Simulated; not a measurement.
We consider rock-salt YN, described by PBE0 (plane waves, PAW).

Settings: plane-wave cutoff 460 eV, 10×10×10 k mesh, Fermi–Dirac smearing 0.01 eV, scalar-relativistic PAW data made under PBE.

The cell has the measured lattice: a = b = c = 4.877 Å, α = β = γ = 90.00°.

Give the computed band gap, smallest direct gap on the k points sampled and direct gap at Γ.


- band gap = 1.72 eV (on the SCF k mesh)
- smallest direct gap on the k points sampled = 2.17 eV
- direct gap at Γ = 5.04 eV

Note: cell and atoms aren't relaxed at this level (pressure 0.6 GPa).

Spin–orbit coupling is not included.

The computed numbers hold no vibrational or temperature effects.

It cost roughly 2.4 core-minutes of CPU time.
